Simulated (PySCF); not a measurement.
# CH3AlO (SMILES [CH3][Al]=[O]): NEVPT2(8,8)/def2-SVP

What is the vertical ionisation energy of CH3AlO at NEVPT2(8,8)/def2-SVP? The job is set up through a Python script.

Program for the calculation: PySCF 2.14.0.

3 further runs of the same task are left out: 1 that didn't finish, 2 set aside as unsound or not needed.

### Step 1. Starting point

The species is CH3AlO (6 atoms), meant as a singlet with charge 0. SMILES: `[CH3][Al]=[O]`. The coordinates come from a PBE0-D4/def2-TZVP relaxation.

Bond lengths: C1–Al2 1.935 Å, Al2–O3 1.596 Å, C1–H4 1.092 Å, C1–H5 1.092 Å, C1–H6 1.092 Å. Angles: C1–Al2–O3 180.0°, Al2–C1–H4 110.5°, Al2–C1–H5 110.5°, Al2–C1–H6 110.5°, H4–C1–H5 108.4°, H4–C1–H6 108.4°, H5–C1–H6 108.4°.

### Step 2. The energy at NEVPT2(8,8)/def2-SVP

run.py reads:

```python
# [CH3][Al]=[O]
import numpy
from pyscf import gto, scf, mp, mcscf, mrpt

molecule = gto.Mole()
molecule.atom = '''
C     -0.779512     0.941462    -0.596020
Al     1.316572    -1.590016     1.006279
O      3.045672    -3.677974     2.328332
H      0.123210     2.795094    -0.498699
H     -2.614625     1.059947     0.341662
H     -1.091128     0.471298    -2.581555
'''
molecule.unit = 'bohr'
molecule.charge = 0
molecule.basis = 'def2-svp'
molecule.max_memory = 1860
molecule.verbose = 3
molecule.build()

mf = scf.RHF(molecule)
mf.conv_tol = 1e-10
mf.kernel()
if not mf.converged:
    mf = mf.newton().run(mf.mo_coeff, mf.mo_occ)

pt = mp.MP2(scf.addons.convert_to_uhf(mf)).run()
noons, natorbs = mcscf.addons.make_natural_orbitals(pt)
print('natural occupations', numpy.round(noons[:40], 4))
cas = mcscf.CASSCF(mf, 8, 8)
cas.fix_spin_(ss=0.0)
cas.natorb = True
cas.kernel(natorbs)
e_pt2 = mrpt.NEVPT(cas).kernel()
energy = cas.e_tot + e_pt2
print(f'total energy: {energy:.8f} hartree')
```

Run with:

```console
$ OMP_NUM_THREADS=1 python run.py
```

The log of the run:

```text
converged SCF energy = -356.200894173935
E(UMP2) = -356.622856083109  E_corr = -0.421961909174125
E(SCS-UMP2) = -356.615220436254  E_corr = -0.414326262319605
natural occupations [2.0000e+00 1.9999e+00 1.9998e+00 1.9998e+00 1.9994e+00 1.9994e+00
 1.9994e+00 1.9834e+00 1.9814e+00 1.9679e+00 1.9679e+00 1.9628e+00
 1.9489e+00 1.9432e+00 1.9432e+00 4.8800e-02 4.8800e-02 4.5700e-02
 1.6700e-02 1.6700e-02 1.5400e-02 1.3300e-02 1.2600e-02 9.7000e-03
 9.7000e-03 8.1000e-03 6.1000e-03 6.1000e-03 4.8000e-03 4.8000e-03
 4.8000e-03 3.5000e-03 3.5000e-03 2.4000e-03 2.4000e-03 2.2000e-03
 1.8000e-03 1.2000e-03 1.2000e-03 1.1000e-03]
CASSCF energy = -356.333561534863
CASCI E = -356.333561534863  E(CI) = -15.6501885911749  S^2 = 0.0000000
Sr    (-1)',   E = -0.00827510253842
Si    (+1)',   E = -0.00112842916116
Sijrs (0)  ,   E = -0.11129383386745
Sijr  (+1) ,   E = -0.00659873710447
Srsi  (-1) ,   E = -0.03367304167377
Srs   (-2) ,   E = -0.04818001870836
Sij   (+2) ,   E = -0.00179701426516
Sir   (0)' ,   E = -0.06097622699281
Nevpt2 Energy = -0.271922404311594
total energy: -356.60548394 hartree
```

Wall time 9 s (1 thread of Arm Neoverse V1, shared host); peak memory 0.17 GiB.

### Step 3. The doublet cation, same level

input.xyz reads:

```xyz
6

C     -0.412500     0.498200    -0.315400
Al     0.696700    -0.841400     0.532500
O      1.611700    -1.946300     1.232100
H      0.065200     1.479100    -0.263900
H     -1.383600     0.560900     0.180800
H     -0.577400     0.249400    -1.366100
```

input.py reads:

```python
import numpy
from pyscf import gto, scf, mp, mcscf, mrpt

molecule = gto.M(
    atom='input.xyz',
    max_memory=1860,
    spin=1,
    verbose=3,
    basis='def2-svp',
    charge=1,
)

mf = molecule.ROHF()
mf.conv_tol = 1e-10
mf.kernel()
if not mf.converged:
    mf = mf.newton().run(mf.mo_coeff, mf.mo_occ)

pt = mp.MP2(scf.addons.convert_to_uhf(mf)).run()
noons, natorbs = mcscf.addons.make_natural_orbitals(pt)
print('natural occupations', numpy.round(noons[:40], 4))
cas = mcscf.CASSCF(mf, 8, 7)
cas.fix_spin_(ss=0.75)
cas.natorb = True
cas.kernel(natorbs)
e_pt2 = mrpt.NEVPT(cas).kernel()
e_tot = cas.e_tot + e_pt2
print('Final energy', e_tot)
```

Run with:

```console
$ OMP_NUM_THREADS=1 python input.py
```

The log of the run:

```text
converged SCF energy = -355.928765596484
E(UMP2) = -356.268492455532  E_corr = -0.339726859048279
E(SCS-UMP2) = -356.267539826157  E_corr = -0.33877422967251
natural occupations [2.0000e+00 1.9999e+00 1.9998e+00 1.9998e+00 1.9994e+00 1.9994e+00
 1.9994e+00 1.9857e+00 1.9813e+00 1.9718e+00 1.9705e+00 1.9676e+00
 1.9676e+00 1.9574e+00 9.9160e-01 2.9300e-02 2.2800e-02 1.6300e-02
 1.6200e-02 1.4800e-02 1.2700e-02 1.2100e-02 1.0700e-02 9.2000e-03
 8.7000e-03 7.4000e-03 6.0000e-03 6.0000e-03 4.1000e-03 4.0000e-03
 3.5000e-03 3.1000e-03 2.8000e-03 2.1000e-03 2.0000e-03 1.9000e-03
 1.3000e-03 1.1000e-03 1.0000e-03 1.0000e-03]
CASSCF energy = -355.994975161372
CASCI E = -355.994975161372  E(CI) = -13.3248567243276  S^2 = 0.7500000
Sr    (-1)',   E = -0.01958436672527
Si    (+1)',   E = -0.00097315834497
Sijrs (0)  ,   E = -0.12490704386828
Sijr  (+1) ,   E = -0.01522976066143
Srsi  (-1) ,   E = -0.05549189955269
Srs   (-2) ,   E = -0.02882853108123
Sij   (+2) ,   E = -0.00059438789378
Sir   (0)' ,   E = -0.02821668301027
Nevpt2 Energy = -0.273825831137929
Final energy -356.26880099251014
```

Run time: 20 s. Hardware: 1 thread of Arm Neoverse V1, shared host; peak memory 0.17 GiB.

### Step 4. Outcome

At NEVPT2(8,8)/def2-SVP:

| quantity | value |
| --- | --- |
| singlet CH3AlO: total energy | -356.60548 Eh |
| singlet CH3AlO: dipole moment (Hartree–Fock density) | 6.17 D |
| singlet CH3AlO: HOMO energy (Hartree–Fock orbitals) | -10.44 eV |
| singlet CH3AlO: LUMO energy (Hartree–Fock orbitals) | 1.38 eV |
| singlet CH3AlO: HOMO–LUMO gap (Hartree–Fock orbitals) | 11.81 eV |
| doublet cation: total energy | -356.26880 Eh |
| vertical ionisation energy (to the doublet cation) | 9.162 eV |

In words: Removing an electron at fixed nuclei costs 9.16 eV (211 kcal/mol). Mulliken charges (singlet CH3AlO) of the mean-field density run from -0.70 on O3 to +0.92 on Al2; they depend strongly on the basis.
